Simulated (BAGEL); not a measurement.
# C4H9NO (dimethylacetamide): HF/3-21G (density fitting with cc-pvqz-jkfit)

Aim: the energy change on altering one bond length of C4H9NO (dimethylacetamide) at HF/3-21G (density fitting with cc-pvqz-jkfit), from 2 runs. 

The calculation is run with BAGEL 1.2.2.

1 further run of the same task is left out (it didn't finish).

### Step 1. Starting point

The species is C4H9NO (15 atoms), meant as a singlet with charge 0. As SMILES, `CC(=O)N(C)C`. Geometry: relaxed at PBE0-D4/def2-TZVP. This is one conformer, not always the lowest.

Bond lengths: C1–C2 1.511 Å, C2–O3 1.218 Å, C2–N4 1.363 Å, N4–C5 1.441 Å, N4–C6 1.438 Å, C1–H7 1.087 Å, C1–H8 1.092 Å, C1–H9 1.092 Å, C5–H10 1.087 Å, C5–H11 1.095 Å, C5–H12 1.095 Å, C6–H13 1.086 Å, C6–H14 1.096 Å, C6–H15 1.096 Å. Some angles: C1–C2–O3 120.6°, C1–C2–N4 117.5°, O3–C2–N4 121.9°, C2–N4–C5 119.3°, C2–N4–C6 125.2°, C5–N4–C6 115.5°, C2–C1–H7 107.2°, C2–C1–H8 111.8°, C2–C1–H9 111.8°, N4–C5–H10 108.6°.

### Step 2. The energy at HF/3-21G (density fitting with cc-pvqz-jkfit)

The input, input.json:

```json
{ "bagel": [

{
  "title": "molecule",
  "basis": "3-21g",
  "df_basis": "cc-pvqz-jkfit",
  "angstrom": true,
  "geometry": [
    { "atom": "C", "xyz": [       0.037710,      -0.816600,       1.838930 ] },
    { "atom": "C", "xyz": [       0.749310,      -0.602340,       0.523060 ] },
    { "atom": "O", "xyz": [       1.855480,      -1.074700,       0.332620 ] },
    { "atom": "N", "xyz": [       0.105730,       0.133160,      -0.427340 ] },
    { "atom": "C", "xyz": [       0.747930,       0.362400,      -1.697140 ] },
    { "atom": "C", "xyz": [      -1.198020,       0.720150,      -0.277750 ] },
    { "atom": "H", "xyz": [       0.694270,      -1.415630,       2.464720 ] },
    { "atom": "H", "xyz": [      -0.908610,      -1.346310,       1.707190 ] },
    { "atom": "H", "xyz": [      -0.172530,       0.127980,       2.345820 ] },
    { "atom": "H", "xyz": [       1.720400,      -0.123270,      -1.686820 ] },
    { "atom": "H", "xyz": [       0.144230,      -0.048170,      -2.513750 ] },
    { "atom": "H", "xyz": [       0.877850,       1.435490,      -1.874130 ] },
    { "atom": "H", "xyz": [      -1.619020,       0.506000,       0.700100 ] },
    { "atom": "H", "xyz": [      -1.148400,       1.808690,      -0.397360 ] },
    { "atom": "H", "xyz": [      -1.886330,       0.333180,      -1.038140 ] }
  ]
},

{
  "title": "hf"
},

{
  "title": "print",
  "file": "orbitals.molden",
  "orbitals": true
}

]}
```

Command:

```bash
BAGEL_NUM_THREADS=1 BAGEL input.json > input.out
```

Standard output:

```text
* using 1 threads per process

  ===============================================================
  ===============================================================

  *** Geometry ***

  { "atom" : "C", "xyz" : [      0.071262,     -1.543150,      3.475074 ] },
  { "atom" : "C", "xyz" : [      1.415991,     -1.138258,      0.988440 ] },
  { "atom" : "O", "xyz" : [      3.506349,     -2.030889,      0.628561 ] },
  { "atom" : "N", "xyz" : [      0.199801,      0.251636,     -0.807556 ] },
  { "atom" : "C", "xyz" : [      1.413383,      0.684837,     -3.207130 ] },
  { "atom" : "C", "xyz" : [     -2.263930,      1.360886,     -0.524871 ] },
  { "atom" : "H", "xyz" : [      1.311980,     -2.675153,      4.657646 ] },
  { "atom" : "H", "xyz" : [     -1.717024,     -2.544157,      3.226122 ] },
  { "atom" : "H", "xyz" : [     -0.326034,      0.241847,      4.432957 ] },
  { "atom" : "H", "xyz" : [      3.251085,     -0.232947,     -3.187628 ] },
  { "atom" : "H", "xyz" : [      0.272555,     -0.091028,     -4.750299 ] },
  { "atom" : "H", "xyz" : [      1.658896,      2.712683,     -3.541592 ] },
  { "atom" : "H", "xyz" : [     -3.059504,      0.956201,      1.322997 ] },
  { "atom" : "H", "xyz" : [     -2.170161,      3.417929,     -0.750902 ] },
  { "atom" : "H", "xyz" : [     -3.564647,      0.629619,     -1.961800 ] },

  Number of auxiliary basis functions:     1095

  Since a DF basis is specified, we compute 2- and 3-index integrals:
    o Being stored without compression. Storage requirement is 0.045 GB

  Number of basis functions:       72
  Number of electrons      :       48

    * METHOD: MOLECULE                             3.53

  *** RHF ***

  === Nuclear Repulsion ===
   251.9754182574

      * DIIS with orbital gradients will be used.

  === RHF iteration (3-21g) ===
      0       -284.25729380          0.01989864           0.39
      1       -284.37628913          0.01307190           0.38
      2       -284.43473962          0.00223837           0.39
      3       -284.43763887          0.00084787           0.40
      4       -284.43802396          0.00020774           0.39
      5       -284.43810404          0.00011072           0.40
      6       -284.43811836          0.00004674           0.39
      7       -284.43812191          0.00001105           0.40
      8       -284.43812199          0.00000447           0.39
      9       -284.43812200          0.00000188           0.39
     10       -284.43812200          0.00000054           0.40
     11       -284.43812200          0.00000017           0.38
     12       -284.43812200          0.00000007           0.38
     13       -284.43812200          0.00000003           0.38
     14       -284.43812200          0.00000001           0.39
    * SCF iteration converged.

    * Permanent dipole moment:
           (    1.390139,    -0.688777,    -0.018607) a.u.

    * METHOD: HF                                   6.77

    * METHOD: PRINT                                0.03

  ===============================================================
```

Wall time 11 s (1 thread of AMD EPYC, shared host); peak memory 0.21 GiB.

### Step 3. The distorted shape, same level

The input, calc.json:

```json
{ "bagel" : [

{
  "title" : "molecule",
  "basis" : "3-21g",
  "df_basis" : "cc-pvqz-jkfit",
  "angstrom" : "true",
  "geometry" : [
    { "atom" : "C", "xyz" : [    0.552561,   -1.404985,    2.599231 ] },
    { "atom" : "C", "xyz" : [    1.264161,   -1.190725,    1.283361 ] },
    { "atom" : "O", "xyz" : [    2.370331,   -1.663085,    1.092921 ] },
    { "atom" : "N", "xyz" : [    0.105730,    0.133160,   -0.427340 ] },
    { "atom" : "C", "xyz" : [    0.747930,    0.362400,   -1.697140 ] },
    { "atom" : "C", "xyz" : [   -1.198020,    0.720150,   -0.277750 ] },
    { "atom" : "H", "xyz" : [    1.209121,   -2.004015,    3.225021 ] },
    { "atom" : "H", "xyz" : [   -0.393759,   -1.934695,    2.467491 ] },
    { "atom" : "H", "xyz" : [    0.342321,   -0.460405,    3.106121 ] },
    { "atom" : "H", "xyz" : [    1.720400,   -0.123270,   -1.686820 ] },
    { "atom" : "H", "xyz" : [    0.144230,   -0.048170,   -2.513750 ] },
    { "atom" : "H", "xyz" : [    0.877850,    1.435490,   -1.874130 ] },
    { "atom" : "H", "xyz" : [   -1.619020,    0.506000,    0.700100 ] },
    { "atom" : "H", "xyz" : [   -1.148400,    1.808690,   -0.397360 ] },
    { "atom" : "H", "xyz" : [   -1.886330,    0.333180,   -1.038140 ] }
  ]
},
{ "title" : "hf" },
{ "title" : "print", "file" : "orbitals.molden", "orbitals" : "true" }

]}
```

Command:

```bash
BAGEL_NUM_THREADS=1 BAGEL calc.json > calc.out
```

Standard output:

```text
* using 1 threads per process

  ===============================================================
  ===============================================================

  *** Geometry ***

  { "atom" : "C", "xyz" : [      1.044189,     -2.655037,      4.911835 ] },
  { "atom" : "C", "xyz" : [      2.388918,     -2.250144,      2.425201 ] },
  { "atom" : "O", "xyz" : [      4.479276,     -3.142775,      2.065321 ] },
  { "atom" : "N", "xyz" : [      0.199801,      0.251636,     -0.807556 ] },
  { "atom" : "C", "xyz" : [      1.413383,      0.684837,     -3.207130 ] },
  { "atom" : "C", "xyz" : [     -2.263930,      1.360886,     -0.524871 ] },
  { "atom" : "H", "xyz" : [      2.284908,     -3.787040,      6.094406 ] },
  { "atom" : "H", "xyz" : [     -0.744097,     -3.656044,      4.662882 ] },
  { "atom" : "H", "xyz" : [      0.646893,     -0.870039,      5.869718 ] },
  { "atom" : "H", "xyz" : [      3.251085,     -0.232947,     -3.187628 ] },
  { "atom" : "H", "xyz" : [      0.272555,     -0.091028,     -4.750299 ] },
  { "atom" : "H", "xyz" : [      1.658896,      2.712683,     -3.541592 ] },
  { "atom" : "H", "xyz" : [     -3.059504,      0.956201,      1.322997 ] },
  { "atom" : "H", "xyz" : [     -2.170161,      3.417929,     -0.750902 ] },
  { "atom" : "H", "xyz" : [     -3.564647,      0.629619,     -1.961800 ] },

  Number of auxiliary basis functions:     1095

  Since a DF basis is specified, we compute 2- and 3-index integrals:
    o Being stored without compression. Storage requirement is 0.045 GB

  Number of basis functions:       72
  Number of electrons      :       48

    * METHOD: MOLECULE                             3.41

  *** RHF ***

  === Nuclear Repulsion ===
   220.0213068063

      * DIIS with orbital gradients will be used.

  === RHF iteration (3-21g) ===
      0       -283.93069662          0.02445127           0.38
      1       -283.98776097          0.02395360           0.37
      2       -284.20686833          0.00250898           0.37
      3       -284.21235907          0.00172646           0.37
      4       -284.21408558          0.00059582           0.37
      5       -284.21480991          0.00036017           0.37
      6       -284.21503796          0.00016991           0.37
      7       -284.21509571          0.00004794           0.37
      8       -284.21509829          0.00002063           0.37
      9       -284.21509856          0.00001169           0.37
     10       -284.21509874          0.00000390           0.36
     11       -284.21509875          0.00000159           0.38
     12       -284.21509876          0.00000083           0.40
     13       -284.21509876          0.00000042           0.37
     14       -284.21509876          0.00000019           0.37
     15       -284.21509876          0.00000009           0.37
     16       -284.21509876          0.00000006           0.37
     17       -284.21509876          0.00000003           0.39
     18       -284.21509876          0.00000002           0.36
     19       -284.21509876          0.00000002           0.37
     20       -284.21509876          0.00000001           0.37
    * SCF iteration converged.

    * Permanent dipole moment:
           (    0.613684,     0.227537,    -1.233098) a.u.

    * METHOD: HF                                   8.74

    * METHOD: PRINT                                0.03

  ===============================================================
```

Wall time 13 s (1 thread of AMD EPYC, shared host); peak memory 0.21 GiB.

### Step 4. Results

At HF/3-21G (density fitting with cc-pvqz-jkfit):

| quantity | value |
| --- | --- |
| first shape: total energy | -284.43812 Eh |
| first shape: dipole moment | 3.94 D |
| first shape: HOMO energy | -9.65 eV |
| first shape: LUMO energy | 5.59 eV |
| first shape: HOMO–LUMO gap | 15.24 eV |
| distorted shape: total energy | -284.21510 Eh |
| distorted shape: dipole moment | 3.55 D |
| distorted shape: HOMO energy | -7.94 eV |
| distorted shape: LUMO energy | 1.21 eV |
| distorted shape: HOMO–LUMO gap | 9.16 eV |
| energy change with the C2–N4 bond stretched from 1.363 to 2.454 Å | 6.069 eV |

In words: One bond (distorted shape) is far stretched, which a spin-restricted single reference describes badly; a broken-symmetry solution may lie lower. With the C2–N4 bond stretched from 1.363 to 2.454 Å the energy rises by 6.07 eV (140 kcal/mol). The first shape isn't relaxed at this level, so the change isn't measured from a minimum. A restricted reference can't describe the breaking bond well at this length.
